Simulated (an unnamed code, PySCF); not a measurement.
Molecule: sulfanylidenemethanone, COS, charge 0, multiplicity 1. SMILES: O=C=S
Geometry: optimised at B3LYP-D3(BJ)/def2-TZVP (unnamed code).

Property: vertical ionisation energy (to the doublet state of charge +1; each state is the SCF solution reached for its spin; the UHF <S^2> is 0.90 for the doublet (pure: 0.75)), in eV. Correlated levels leave the core frozen; radicals and triplets are spin-unrestricted; no spin-orbit term is included. No relativistic terms. CBS marks a two-point X^-3 extrapolation of the correlation energy; Hartree-Fock from the larger set. The bracket is a focal-point correction in the basis named.

| level | program | vertical ionisation energy (eV) | minus last row |
|---|---|---|---|
| HF/aug-cc-pV(D+d)Z | unnamed code | 10.16 | -1.22 |
| HF/aug-cc-pV(T+d)Z | unnamed code | 10.10 | -1.28 |
| RI-HF/aug-cc-pV(Q+d)Z | unnamed code | 10.10 | -1.28 |
| SVWN5/def2-TZVPD | unnamed code | 11.50 | 0.12 |
| PBE/def2-TZVPD | unnamed code | 11.23 | -0.15 |
| B3LYP/def2-TZVPD | unnamed code | 11.30 | -0.08 |
| CAM-B3LYP/def2-TZVPD | unnamed code | 11.29 | -0.09 |
| B2PLYP/def2-TZVPD | unnamed code | 11.26 | -0.12 |
| MP2/aug-cc-pV(D+d)Z | unnamed code | 11.60 | 0.22 |
| RI-MP2/aug-cc-pV(T+d)Z | unnamed code | 11.76 | 0.38 |
| SCS-MP2/aug-cc-pV(T+d)Z | unnamed code | 11.67 | 0.29 |
| CCSD/aug-cc-pV(D+d)Z | unnamed code | 10.96 | -0.42 |
| CCSD/aug-cc-pV(T+d)Z | unnamed code | 11.11 | -0.27 |
| RI-MP2/CBS(aug-cc-pV(T+d)Z,aug-cc-pV(Q+d)Z)+[CCSD(T)-MP2]/aug-cc-pV(D+d)Z | unnamed code | 11.37 | -0.01 |
| RI-MP2/CBS(aug-cc-pV(T+d)Z,aug-cc-pV(Q+d)Z)+[CCSD(T)-MP2]/aug-cc-pV(T+d)Z | unnamed code | 11.38 | 0.00 |

For comparison, minus the highest occupied orbital energy (PySCF): 7.63 eV at M06-L/def2-TZVPD, 11.45 eV at HF/def2-TZVPD, 8.03 eV at TPSSh/def2-TZVPD.
